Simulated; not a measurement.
# Rock-salt SrO: smallest direct gap on the k points sampled by level of theory

No measured value is used here.

```tsv
level (code)	value (eV)
LDA+SOC	3.21
BLYP	…
PBEsol+SOC	3.26
RPBE	3.52
r²SCAN+SOC	3.84
B3LYP (VWN-RPA form)	5.31
r²SCAN0	…
Hartree–Fock	12.96
G0W0@r²SCAN	…
```

Some entries are withheld; supply them.


- BLYP, value (eV): 3.54
- r²SCAN0, value (eV): 5.95
- G0W0@r²SCAN, value (eV): 5.68

At these levels the smallest gap is indirect and lower: LDA+SOC 3.14, BLYP 3.46, PBEsol+SOC 3.19, RPBE 3.44, r²SCAN+SOC 3.78, B3LYP (VWN-RPA form) 5.22, r²SCAN0 5.85, Hartree–Fock 12.86, G0W0@r²SCAN 5.55 eV. Computed values are for a static lattice. Spin–orbit coupling is included only where a level's name says +SOC; with heavier elements it mostly lowers gaps and can invert bands.  Values are at the measured cell. Cutoffs and k meshes differ between the levels. The program's density-functional and Hartree–Fock values are scalar-relativistic unless marked +SOC, with PAW data made under PBE.
